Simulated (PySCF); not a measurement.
A species of formula C4H11N has this rotational fingerprint, computed with PySCF, PBE0-D3(BJ)/def2-TZVP geometry optimisation, gas phase:

| Property | Result |
| --- | --- |
| Rotational constants | A = 4647, B = 4618, C = 4534 MHz |
| Dipole components | \|μa\| = 0.00 D, \|μb\| = 1.20 D, \|μc\| = 0.02 D |
| Inertial defect | -106.72 u·Å² |
| κ | 0.48 |

Question: Which structure is it? (One computed conformer of each.)
A. `[CH3:1][CH:2]([CH3:3])[CH2:4][NH2:5]` with C1–C2–C4–N5 62°, C2–C4–N5–H 68° and -174° (isobutylamine)
B. `[CH3:1][CH2:2][N:3]([CH3:4])[CH3:5]` with C1–C2–N3–C4 -65°
C. `CC(C)(C)N` (tert-butylamine)
D. `[CH3:1][NH:2][CH:3]([CH3:4])[CH3:5]` with C1–N2–C3–C4 71°
E. `[CH3:1][CH2:2][CH2:3][CH2:4][NH2:5]` with C1–C2–C3–C4 179°, C2–C3–C4–N5 64°, C3–C4–N5–H -62° and 57°

Answer: C. It is CC(C)(C)N, an asymmetric top, point group Cs. The candidates at the same level (rigid rotor, commonest isotopes):

```tsv
SMILES	A (MHz)	B (MHz)	C (MHz)	μa (D)	μb (D)	μc (D)	Δ (u·Å²)	point group	rotor
CCN(C)C	8173	3660	2796	0.03	0.04	0.47	-19.18	C1	asymmetric top
CC(C)(C)N	4647	4618	4534	0.00	1.20	0.02	-106.72	Cs	asymmetric top
CCCCN	12239	2324	2150	1.24	0.11	0.46	-23.70	C1	near-prolate asymmetric top
CC(C)CN	7541	3476	2659	0.42	1.19	0.36	-22.34	C1	asymmetric top
CNC(C)C	7602	3662	2739	0.06	0.40	0.83	-19.99	C1	asymmetric top
```

`CCN(C)C` has A 76 % too high; `CCCCN` has A 163 % too high; `CNC(C)C` has A 64 % too high; `CC(C)CN` has A 62 % too high. In the right answer the mirror of this Cs structure is the bc plane, so μa vanishes by symmetry (the 0.02 D computed is a residue). No structure here is proved a minimum.

Time and hardware: 5 timed runs behind this (PBE0-D3(BJ)/def2-TZVP geometry optimisation; inputs of 16 atoms) took 1.9 to 3 min of wall time each (median 2.3 min), on one thread of various Arm Neoverse and Intel Xeon processors. The hosts were shared with other jobs, which can slow a run.
